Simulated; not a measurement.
A rate constant, worked out

An elementary step of CH6N2O2, singlet (CH₄N₂O ([NH][C]([NH2])[OH]) + H₂O → CH₄N₂O ([NH2][C]([NH2])[O]) + H₂O; H–O, H–O broken or loosened, H–O, N–H formed or tightened). The start structure is the complex of the reactants, bound by 0.53 eV, and the electronic barrier above it is 0.468 eV by CCSD(T) at an estimated basis limit (MP2 extrapolated from triple and quadruple zeta, plus CCSD(T) − MP2 in triple zeta). Basis: def2-TZVPP and def2-QZVPP; cores frozen in the correlated methods. Extrapolation: Hartree–Fock as exp(−7.88 √X), correlation as X^−2.97. Harmonic wavenumbers at PBE0-D4/def2-TZVP, in cm⁻¹:

Start: 91, 217, 242, 337, 388, 421, 447, 521, 622, 720, 758, 890, 938, 1013, 1107, 1160, 1422, 1537, 1638, 1649, 1749, 3198, 3345, 3587, 3626, 3747, 3908.

Saddle: 1415i, 119, 327, 405, 435, 490, 516, 571, 601, 648, 782, 818, 1036, 1083, 1135, 1362, 1441, 1458, 1541, 1641, 1680, 1736, 1950, 3630, 3654, 3754, 3896.

(1) Work out the transition-state-theory rate constant at 600 K from these numbers alone (harmonic vibrations; rotation, path degeneracy and anharmonicity left out), and the Wigner tunnelling factor. Use 1 cm⁻¹ = 1.2398 × 10⁻⁴ eV and k_B = 8.617 × 10⁻⁵ eV/K.

No T1 diagnostic of these runs exceeds 0.014.

## Answers

(1) Zero-point energies, half the sums: start 39278/2 cm⁻¹ = 2.4349 eV; saddle, real modes only, 36709/2 cm⁻¹ = 2.2757 eV.
Barrier with zero-point energy: 0.468 + 2.2757 − 2.4349 = 0.3088 eV.
k_BT = 0.05170 eV, so the barrier is 5.97 k_BT.
Vibrational partition functions from the zero-point level, ln q = −Σ ln(1 − exp(−hν/k_BT)): start 6.863, saddle 5.167.
k = (k_BT/h) exp(ln q‡ − ln q) exp(−E0/k_BT), with log₁₀(k_BT/h in s⁻¹) = 13.10: log₁₀ k = 13.10 + (-1.696 − 5.97)/2.3026 = 9.77, so k ≈ 6 × 10^(9) s⁻¹.
Wigner factor: 1 + (hν‡/k_BT)²/24 = 1 + (3.39)²/24 = 1.48. A change of 1 kcal/mol (0.043 eV) in the barrier would change k by a factor of 2.3 at this temperature.

Labels in which every atom is bracketed show which atoms are joined, not bond orders.

For scale, one of the runs: CCSD(T)/def2-TZVPP, 239 basis functions (an equivalent command: `dft run in.yaml --threads 4`). The run took 2.6 min on 4 CPU threads (shared host), with 5 GiB of host memory at its peak.
